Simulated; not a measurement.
## Scan of HBS, singlet

Starting geometry (PBE0/def2-TZVP stationary point for this spin, not checked as a minimum):

```csv
atom,x (Å),y (Å),z (Å)
B,0.0000,0.0000,0.1409
S,0.0000,0.0000,-1.4569
H,0.0000,0.0000,1.3159
```

From there H3 moves along the line of the two atoms named below, all else staying in place; atoms are numbered as listed. Energies are in kcal/mol, counted from the starting geometry at the same level.

Basis 6-31G. Correlated methods freeze the noble-gas cores. R marks a restricted (for open shells ROHF) determinant, U an unrestricted one. Active spaces: valence = (10e, 9o) chosen from the atoms' valence shells.

Unrestricted rows (U) aren't spin-pure: their determinants' ⟨S²⟩ exceeds S(S+1) by up to 1.13, so they mix in states of higher spin. Runs in a small pair space aren't shown, since their orbitals change along the scan.

Full CI is exact within this basis and frozen core; it isn't the basis-set limit. The frozen core follows each run's orbitals, which can shift R against U totals by a few meV.

| distance B1-H3 (Å) | full CI | unpaired electrons (full CI) | error RHF | error CISDTQ | error UCCSDT(Q) | error RCCSDTQ | error NEVPT2 (valence space) | error MRCISD (valence space) |
| --- | --- | --- | --- | --- | --- | --- | --- | --- |
| 0.961 | 22.3 | 0.07 | -2.7 | 0.0 | 0.0 | 0.0 | 0.2 | 0.0 |
| 1.055 | 6.2 | 0.07 | -1.6 | 0.0 | 0.0 | 0.0 | 0.2 | 0.0 |
| 1.175 | 0.0 | 0.07 | 0.0 | 0.0 | 0.0 | 0.0 | 0.0 | 0.0 |
| 1.291 | 3.0 | 0.07 | 1.7 | 0.0 | 0.0 | 0.0 | -0.2 | 0.0 |
| 1.467 | 15.4 | 0.09 | 4.8 | 0.1 | 0.0 | 0.0 | -0.4 | 0.0 |
| 1.594 | 26.7 | 0.10 | 7.5 | 0.2 | 0.0 | 0.0 | -0.5 | 0.0 |
| 1.917 | 54.8 | 0.21 | 16.5 | 0.5 | -0.1 | 0.0 | -0.5 | 0.0 |
| 2.150 | 71.0 | 0.39 | 25.3 | 0.8 | -0.2 | 0.0 | -0.5 | 0.0 |
| 2.560 | 89.1 | 0.99 | 44.7 | 1.4 | -0.2* | -0.1* | -0.4 | 0.0 |
| 3.170 | 98.7 | 1.80 | 75.8 | 2.3 | 0.3 | -0.1* | -0.3 | -0.1 |
| 3.984 | 100.9 | 2.07 | 106.8 | 2.7 | 0.0 | -0.2* | -0.3 | -0.1 |

An asterisk marks runs whose energy the program itself flagged as in doubt.

Unpaired electrons are Σ n²(2−n)² over natural occupations. Errors are those of relative energies. In total energy the starting point itself misses full CI by: RHF 83.0, CISDTQ 0.5, UCCSDT(Q) 0.0, RCCSDTQ 0.0, NEVPT2 (valence space) 6.7, MRCISD (valence space) 0.7 kcal/mol.

Spread of the error over the points with a reference, to 3.984 Å (largest less smallest): MRCISD (valence space) 0.1, RCCSDTQ 0.2, UCCSDT(Q) 0.5, NEVPT2 (valence space) 0.8, CISDTQ 2.8, RHF 109.4 kcal/mol.

Going outwards, the relative energy of CISDTQ first misses by more than 1.0 kcal/mol at 2.560 Å.

CISDTQ is cut at a fixed excitation level from one determinant, and lies 2.7 kcal/mol too high at 3.984 Å. RHF keeps both spins in the same orbitals, so it can't give open-shell fragments and ends 106.8 kcal/mol too high at 3.984 Å.

Cost: 235 timed runs behind this (inputs of 3 atoms) needed 0.12 s to 1.9 min of wall time each (median 0.78 s), on one thread of Arm Neoverse V2. For example: CCSD(T)/6-31G (16 runs), 0.21 to 1.4 s each; PBE/6-31G (11 runs), 0.3 to 1.4 s each; PBE0/6-31G (16 runs), 0.33 to 1.6 s each; CCSDT(Q)/6-31G (16 runs), 0.63 to 4.4 s each; CCSDTQ/6-31G (11 runs), 6.5 to 15 s each. Launch command: `dft run in.yaml --threads 1 --pin off --events-out ev --progress --plain --max-ram 2393MiB`. The times give a sense of scale, and aren't a controlled comparison. The hosts were shared, and the program was a development build.
